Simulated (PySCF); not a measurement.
Highest orbital energy against ionisation energy along the alkaline earths

Calculated with PySCF 2.14, no spin-orbit coupling. Each cell gives −ε(HOMO) / ΔSCF in eV; NIST values include spin-orbit coupling, (s) semi-empirical, (t) theoretical.

| species | UHF | LDA | PBE | PBE0 | r2SCAN | NIST (lowest levels) |
| --- | --- | --- | --- | --- | --- | --- |
| Be (aug-cc-pVTZ-DK, spin-free X2C) | 8.417 / 8.046 | 5.602 / 9.024 | 5.612 / 8.996 | 6.496 / 8.971 | 5.748 / 8.790 | 9.323 |
| Mg (aug-cc-pVTZ-DK, spin-free X2C) | 6.896 / 6.617 | 4.781 / 7.733 | 4.704 / 7.624 | 5.433 / 7.553 | 4.822 / 7.377 | 7.646 |
| Ca (aug-cc-pVTZ-X2C, spin-free X2C) | 5.341 / 5.140 | 3.859 / 6.236 | 3.760 / 6.093 | 4.328 / 6.016 | 3.825 / 5.828 | 6.113 |
| Sr (aug-cc-pVTZ-X2C, spin-free X2C) | 4.931 / 4.746 | 3.633 / 5.861 | 3.518 / 5.695 | 4.042 / 5.611 | 3.574 / 5.423 | 5.695 |
| Ba (aug-cc-pVTZ-X2C, spin-free X2C) | 4.438 / 4.274 | 3.337 / 5.368 | 3.220 / 5.199 | 3.692 / 5.115 | 3.257 / 4.921 | 5.212 |
| Ra (aug-cc-pVTZ-X2C, spin-free X2C) | 4.502 / 4.329 | 3.397 / 5.459 | 3.260 / 5.267 | 3.741 / 5.179 | 3.305 / 4.977 | 5.278 |

Problem. How far is −ε(HOMO) from ΔSCF on average for each method, and why?

Solution. UHF 0.23 eV; LDA -2.51 eV; PBE -2.47 eV; PBE0 -1.79 eV; r2SCAN -2.13 eV. Hartree-Fock orbital energies lack relaxation and so exceed the ΔSCF value; semilocal functionals have convex E(N) from self-interaction, so their HOMO lies far too high; exact exchange moves hybrids part of the way back.
